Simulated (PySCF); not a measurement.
The vertical singlet excitations below were computed for one of the candidates. Method: PySCF, TDDFT CAM-B3LYP/def2-SVPD, vertical, gas phase, core orbitals frozen in the response. Geometries: GFN2-xTB, one conformer each.

```tsv
state	λ (nm)	f
S1	551.0	0.0000
S2	225.9	0.024
S3	221.4	0.014
S4	213.1	0.0001
S5	195.0	0.020
S6	190.9	0.395
S7	187.8	0.070
S8	180.4	0.0024
```

Question: Which structure fits? All have the formula C5H8S.
A. `C[C@@H]1CCC1=S`
B. `C#CCSCC`
C. `C1=CSCCC1`
D. `CCC(C)=C=S`
E. `C=C1CC(S)C1`

Answer: D. Its S1, at 2.25 eV, is the lowest among the candidates; the nearest of the others has S1 at 2.52 eV. S1 is HOMO→LUMO (99%). Löwdin shares by element: HOMO sulfur 44%, carbon 43% or more; LUMO carbon 50% or more, sulfur 42%. At the same level the other candidates give, for their lowest levels:
- `C=C1CC(S)C1`: 225 nm (f 0.005); 200 nm (f 0.028); 190 nm (f 0.006); 182 nm (f 0.298); 178 nm (f 0.015); T1 4.26 eV; HOMO -8.17, LUMO 0.93 eV
- `C1=CSCCC1`: 237 nm (f 0.032); 220 nm (f 0.046); 214 nm (f 0.088); 195 nm (f 0.045); 189 nm (f 0.009); T1 3.84 eV; HOMO -7.19, LUMO 1.13 eV
- `C#CCSCC`: 235 nm (f 0.003); 205 nm (f 0.028); 195 nm (f 0.001); 193 nm (f 0.026); 186 nm (f 0.030); T1 4.74 eV; HOMO -7.86, LUMO 1.09 eV
- `C[C@@H]1CCC1=S`: 492 nm (f 0.000); 221 nm (f 0.215); 214 nm (f 0.015); 201 nm (f 0.076); 199 nm (f 0.004); T1 2.09 eV; HOMO -7.64, LUMO -0.91 eV

Shape of the structure used: `[CH3:1][CH2:2][C:3]([CH3:4])=[C:5]=[S:6]`: C1–C2–C3–C4 -81°.
Triplets come from the Tamm–Dancoff approximation.

Cost: 5 timed runs behind this (TDDFT CAM-B3LYP/def2-SVPD; inputs of 14 atoms) took 29 to 92 s of wall time each (median 40 s), on one thread of various Arm Neoverse and Intel Xeon processors (where recorded). Some hosts were shared with other jobs, which can slow a run.
